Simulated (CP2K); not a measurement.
# NOF (nitrosyl fluoride) at revPBE-D3(BJ)/TZV2P-MOLOPT-PBE-GTH (core potential), part 2 of 2

CP2K 2026.2.

**3. The distorted shape**

File run.inp:

```
&FORCE_EVAL
   METHOD QUICKSTEP
   &DFT
      BASIS_SET_FILE_NAME BASIS_MOLOPT_UZH
      POTENTIAL_FILE_NAME POTENTIAL_UZH
      &QS
         METHOD GPW
         EPS_DEFAULT 1.0E-10
      &END QS
      # plane-wave cutoff in Ry
      &MGRID
         CUTOFF 400
         REL_CUTOFF 50
         NGRIDS 4
      &END MGRID
      &POISSON
         PERIODIC NONE
         POISSON_SOLVER MULTIPOLE
      &END POISSON
      &SCF
         SCF_GUESS ATOMIC
         EPS_SCF 1.0E-06
         MAX_SCF 150
         ADDED_MOS 10
         &DIAGONALIZATION
            ALGORITHM STANDARD
         &END DIAGONALIZATION
         &MIXING
            METHOD BROYDEN_MIXING
            ALPHA 0.4
            NBUFFER 4
         &END MIXING
      &END SCF
      # functional
      &XC
         &XC_FUNCTIONAL
            &PBE
               PARAMETRIZATION REVPBE
            &END PBE
         &END XC_FUNCTIONAL
         &VDW_POTENTIAL
            POTENTIAL_TYPE PAIR_POTENTIAL
            &PAIR_POTENTIAL
               TYPE DFTD3(BJ)
               PARAMETER_FILE_NAME dftd3.dat
               REFERENCE_FUNCTIONAL revPBE
               R_CUTOFF 15
            &END PAIR_POTENTIAL
         &END VDW_POTENTIAL
      &END XC
      &PRINT
         &MOMENTS
            PERIODIC F
            REFERENCE COM
            MAX_MOMENT 1
         &END MOMENTS
         &MO ON
            ENERGIES T
            OCCUPATION_NUMBERS T
            NDIGITS 6
            &EACH
               QS_SCF 0
            &END EACH
            ADD_LAST NUMERIC
         &END MO
         &HIRSHFELD OFF
         &END HIRSHFELD
      &END PRINT
   &END DFT
   # structure
   &SUBSYS
      # box in angstrom
      &CELL
         ABC 9.8 8.3 8.5
         PERIODIC NONE
      &END CELL
      &COORD
         O      1.801337    -0.334733     0.956393
         N      1.081917    -1.060243     0.481563
         F     -1.017290     0.239580    -0.534650
      &END COORD
      &TOPOLOGY
         &CENTER_COORDINATES
         &END CENTER_COORDINATES
      &END TOPOLOGY
      &KIND O
         BASIS_SET TZV2P-MOLOPT-PBE-GTH-q6
         POTENTIAL GTH-PBE-q6
      &END KIND
      &KIND N
         BASIS_SET TZV2P-MOLOPT-PBE-GTH-q5
         POTENTIAL GTH-PBE-q5
      &END KIND
      &KIND F
         BASIS_SET TZV2P-MOLOPT-PBE-GTH-q7
         POTENTIAL GTH-PBE-q7
      &END KIND
   &END SUBSYS
&END FORCE_EVAL

&GLOBAL
   PROJECT_NAME run
   RUN_TYPE ENERGY
   PRINT_LEVEL MEDIUM
&END GLOBAL
```

Launch:

```
$ OMP_NUM_THREADS=1 cp2k.psmp -i run.inp -o run.out
```

Standard output:

```text
CP2K| version string:                                       CP2K version 2026.2
 CP2K| Input file name                                                   run.inp

 GLOBAL| Basis set file name                                    BASIS_MOLOPT_UZH
 GLOBAL| Potential file name                                       POTENTIAL_UZH
 GLOBAL| Coordinate file name                                      __STD_INPUT__
 GLOBAL| Method name                                                        CP2K
 GLOBAL| Project name                                                        run
 GLOBAL| Run type                                                         ENERGY
 GLOBAL| FFT library                                                       FFTW3
 GLOBAL| Diagonalization library                                       ScaLAPACK
 GLOBAL| Global print level                                               MEDIUM
 GLOBAL| Total number of message passing processes                             1
 GLOBAL| Number of threads for this process                                    1
 GLOBAL| CPU model name                                                  UNKNOWN

 CELL| Volume [angstrom^3]:                                           691.390000
 CELL| Vector a [angstrom]:       9.800     0.000     0.000   |a| =     9.800000
 CELL| Vector b [angstrom]:       0.000     8.300     0.000   |b| =     8.300000
 CELL| Vector c [angstrom]:       0.000     0.000     8.500   |c| =     8.500000
 CELL| Angle (b,c), alpha [degree]:                                    90.000000
 CELL| Angle (a,c), beta  [degree]:                                    90.000000
 CELL| Angle (a,b), gamma [degree]:                                    90.000000
 CELL| Numerically orthorhombic:                                             YES
 CELL| Periodicity                                                          NONE

 GENERATE|  Preliminary Number of Bonds generated:                             0
 GENERATE|  Achieved consistency in connectivity generation.

 PW_GRID| Information for grid number                                          1
 PW_GRID| Cutoff [a.u.]                                                     33.2
 PW_GRID| spherical cutoff:                                                   NO
 PW_GRID|   Bounds   1              0      49                Points:          50
 PW_GRID|   Bounds   2              0      49                Points:          50
 PW_GRID|   Bounds   3              0      49                Points:          50
 PW_GRID| Volume element (a.u.^3)  0.3733E-01     Volume (a.u.^3)      4665.7310
 PW_GRID| Grid span                                                    HALFSPACE

 DFT| Spin restricted Kohn-Sham (RKS) calculation                            RKS
 DFT| Multiplicity                                                             1
 DFT| Number of spin states                                                    1
 DFT| Charge                                                                   0
 DFT| Self-interaction correction (SIC)                                       NO
 DFT| Cutoffs: density                                              1.000000E-10
 DFT|          gradient                                             1.000000E-10
 DFT|          tau                                                  1.000000E-10
 DFT|          cutoff_smoothing_range                               0.000000E+00
 DFT| XC density smoothing                                                  NONE
 DFT| XC derivatives                                                          PW

 FUNCTIONAL| PBE:

 vdW POTENTIAL|                                                   Pair Potential
 vdW POTENTIAL|          DFT-D3 (Version 3.1)
 vdW POTENTIAL|          Potential Form: S. Grimme et al, JCP 132: 154104 (2010)
 vdW POTENTIAL|          BJ Damping: S. Grimme et al, JCC 32: 1456 (2011)
 vdW POTENTIAL|          Cutoff Radius [Bohr]:                             28.35
 vdW POTENTIAL|          s6 Scaling Factor:                               1.0000
 vdW POTENTIAL|          a1 Damping Factor:                               0.5238
 vdW POTENTIAL|          s8 Scaling Factor:                               2.3550
 vdW POTENTIAL|          a2 Damping Factor:                               3.5016
 vdW POTENTIAL|          Cutoff for CN calculation:                   0.1000E-05

 QS| Method:                                                                 GPW
 QS| Density plane wave grid type                        NON-SPHERICAL FULLSPACE
 QS| Number of grid levels:                                                    4
 QS| Density cutoff [a.u.]:                                                200.0
 QS| Multi grid cutoff [a.u.]: 1) grid level                               200.0
 QS|                           2) grid level                                66.7
 QS|                           3) grid level                                22.2
 QS|                           4) grid level                                 7.4
 QS| Grid level progression factor:                                          3.0
 QS| Relative density cutoff [a.u.]:                                        25.0
 QS| Interaction thresholds: eps_pgf_orb:                                1.0E-05
 QS|                         eps_filter_matrix:                          0.0E+00
 QS|                         eps_core_charge:                            1.0E-12
 QS|                         eps_rho_gspace:                             1.0E-10
 QS|                         eps_rho_rspace:                             1.0E-10
 QS|                         eps_gvg_rspace:                             1.0E-05
 QS|                         eps_ppl:                                    1.0E-02
[... 138 lines left out ...]
  Step     Update method      Time    Convergence         Total energy    Change
[... 1 line left out ...]
  Decoupling Energy:                                               0.0000050381
[... 1 line left out ...]
  Decoupling Energy:                                               0.0003036159
[... 1 line left out ...]
  Decoupling Energy:                                               0.0000785871
[... 1 line left out ...]
  Decoupling Energy:                                               0.0002552493
[... 1 line left out ...]
  Decoupling Energy:                                               0.0004668922
[... 1 line left out ...]
  Decoupling Energy:                                               0.0008403891
[... 1 line left out ...]
  Decoupling Energy:                                               0.0008243403
[... 1 line left out ...]
  Decoupling Energy:                                               0.0023682045
[... 1 line left out ...]
  Decoupling Energy:                                               0.0015593840
[... 1 line left out ...]
  Decoupling Energy:                                               0.0015049495
[... 1 line left out ...]
  Decoupling Energy:                                               0.0009986402
[... 1 line left out ...]
  Decoupling Energy:                                               0.0011654518
[... 1 line left out ...]
  Decoupling Energy:                                               0.0013555230
[... 1 line left out ...]
  Decoupling Energy:                                               0.0013618810
[... 1 line left out ...]
  Decoupling Energy:                                               0.0016139784
[... 1 line left out ...]
  Decoupling Energy:                                               0.0015743024
[... 1 line left out ...]
  Decoupling Energy:                                               0.0016633328
[... 1 line left out ...]
  Decoupling Energy:                                               0.0016829088
[... 1 line left out ...]
  Decoupling Energy:                                               0.0017203198
[... 1 line left out ...]
  Decoupling Energy:                                               0.0017594117
[... 1 line left out ...]
  Decoupling Energy:                                               0.0017790646
[... 1 line left out ...]
  Decoupling Energy:                                               0.0017885832
[... 1 line left out ...]
  Decoupling Energy:                                               0.0017991456
[... 1 line left out ...]
  Decoupling Energy:                                               0.0017944272
[... 1 line left out ...]
  Decoupling Energy:                                               0.0017930884
[... 1 line left out ...]
  Decoupling Energy:                                               0.0017921330
[... 1 line left out ...]
  Decoupling Energy:                                               0.0017917729
[... 1 line left out ...]
  Decoupling Energy:                                               0.0017917874
[... 1 line left out ...]
  Decoupling Energy:                                               0.0017920521
[... 1 line left out ...]
  Decoupling Energy:                                               0.0017924178
[... 1 line left out ...]
  Decoupling Energy:                                               0.0017925126
[... 1 line left out ...]
  Decoupling Energy:                                               0.0017926093
[... 1 line left out ...]
  Decoupling Energy:                                               0.0017925780
[... 1 line left out ...]
  Decoupling Energy:                                               0.0017925565
[... 1 line left out ...]
  Decoupling Energy:                                               0.0017925422
[... 1 line left out ...]
  Decoupling Energy:                                               0.0017925334
[... 1 line left out ...]
  Decoupling Energy:                                               0.0017925364
[... 1 line left out ...]
  Decoupling Energy:                                               0.0017925380
[... 2 lines left out ...]
  *** SCF run converged in    38 steps ***

  Electronic density on regular grids:        -17.9999999742        0.0000000258
  Core density on regular grids:               17.9999999996       -0.0000000004
  Total charge density on r-space grids:        0.0000000254
  Total charge density g-space grids:           0.0000000254

  Overlap energy of the core charge distribution:               0.00000018563077
  Self energy of the core charge distribution:               -130.74245817187713
  Core Hamiltonian energy:                                     36.52683907443159
  Hartree energy:                                              54.54549930630635
  Exchange-correlation energy:                                -10.43411331051844
  Dispersion energy:                                           -0.00186479830338

  Total energy:                                               -50.10609771433025

 MO| EIGENVALUES AND OCCUPATION NUMBERS
 MO|
 MO|  Index      Eigenvalue [a.u.]        Eigenvalue [eV]             Occupation
 MO|      1              -1.290925             -35.127849               2.000000
 MO|      2              -0.932886             -25.385121               2.000000
 MO|      3              -0.709118             -19.296086               2.000000
[... 15 lines of this table left out ...]
 MO|     19               0.301499               8.204215               0.000000
 MO| Sum:                                                              18.000000
 MO| E(Fermi):           -0.242246 a.u.         -6.591844 eV
 MO| Band gap:            0.006581 a.u.          0.179086 eV

 !-----------------------------------------------------------------------------!
                     Mulliken Population Analysis

 #  Atom  Element  Kind  Atomic population                           Net charge
       1     O        1          5.923195                              0.076805
       2     N        2          4.654927                              0.345073
       3     F        3          7.421878                             -0.421878
 # Total charge                             18.000000                 -0.000000

 !-----------------------------------------------------------------------------!

 ELECTRIC/MAGNETIC MOMENTS
  Reference Point [Bohr]              9.46930566      8.01410819      8.09132640
  Charges
    Electronic=    -18.00000000    Core=    18.00000000    Total=     0.00000000
  Dipoles are based on the traditional operator.
  Dipole moment [Debye]
    X=  0.4859772E+01 Y= -0.1841984E+01 Z=  0.2488998E+01  Total=      5.7624125

 ENERGY| Total FORCE_EVAL ( QS ) energy [hartree]            -50.106097714330254

 MEMORY| Estimated peak process memory [MiB]                                 867

 -------------------------------------------------------------------------------
 ----                             MULTIGRID INFO                            ----
 -------------------------------------------------------------------------------
 count for grid        1:          48577          cutoff [a.u.]          200.00
 count for grid        2:          15692          cutoff [a.u.]           66.67
 count for grid        3:           8225          cutoff [a.u.]           22.22
 count for grid        4:           1082          cutoff [a.u.]            7.41
 total gridlevel count  :          73576

 -------------------------------------------------------------------------------
 -                                                                             -
 -                                T I M I N G                                  -
 -                                                                             -
 -------------------------------------------------------------------------------
 SUBROUTINE                       CALLS  ASD         SELF TIME        TOTAL TIME
                                MAXIMUM       AVERAGE  MAXIMUM  AVERAGE  MAXIMUM
 CP2K                                 1  1.0    0.072    0.072   31.340   31.340
 qs_energies                          1  2.0    0.000    0.000   30.871   30.871
 scf_env_do_scf                       1  3.0    0.000    0.000   30.506   30.506
 scf_env_do_scf_inner_loop           38  4.0    0.003    0.003   30.506   30.506
 qs_ks_update_qs_env                 38  5.0    0.000    0.000   23.696   23.696
 rebuild_ks_matrix                   38  6.0    0.000    0.000   23.693   23.693
 qs_ks_build_kohn_sham_matrix        38  7.0    0.004    0.004   23.693   23.693
 qs_vxc_create                       38  8.0    0.001    0.001   18.821   18.821
 xc_vxc_pw_create                    38  9.0    0.234    0.234   18.820   18.820
 fft_wrap_pw1pw2                    689 10.1    0.012    0.012   16.182   16.182
 fft_wrap_pw1pw2_200                458 11.4    0.091    0.091   15.611   15.611
 xc_rho_set_and_dset_create          38 10.0    0.154    0.154   12.010   12.010
 fft3d_s                            690 12.1    9.903    9.903    9.914    9.914
 xc_pw_derive                       228 11.0    0.002    0.002    8.830    8.830
 xc_functional_eval                  38 11.0    0.000    0.000    8.234    8.234
 -------------------------------------------------------------------------------

 -------------------------------------------------------------------------------
```

Run time: 32 s. Hardware: 1 thread of Arm Neoverse V1, shared host; peak memory 0.85 GiB.

**4. Summary of results**

The summary covers parts 1 to 2.

At revPBE-D3(BJ)/TZV2P-MOLOPT-PBE-GTH (core potential):

| quantity | value |
| --- | --- |
| first shape: total energy | -50.17304 Eh |
| first shape: dipole moment | 1.28 D |
| first shape: HOMO energy | -8.08 eV |
| first shape: LUMO energy | -4.43 eV |
| first shape: HOMO–LUMO gap | 3.66 eV |
| first shape: dispersion energy | -5.62 kJ/mol |
| distorted shape: total energy | -50.10610 Eh |
| distorted shape: dipole moment | 5.76 D |
| distorted shape: HOMO energy | -6.59 eV |
| distorted shape: LUMO energy | -6.41 eV |
| distorted shape: HOMO–LUMO gap | 0.18 eV |
| distorted shape: dispersion energy | -4.90 kJ/mol |
| energy change with the N2–F3 bond stretched from 1.483 to 2.670 Å | 1.822 eV |

**Reading.** One bond (distorted shape) is far stretched, which a spin-restricted single reference describes badly; a broken-symmetry solution may lie lower. With the N2–F3 bond stretched from 1.483 to 2.670 Å the energy rises by 1.82 eV (176 kJ/mol). The first shape isn't relaxed at this level, so the change isn't measured from a minimum. A restricted reference can't describe the breaking bond well at this length.
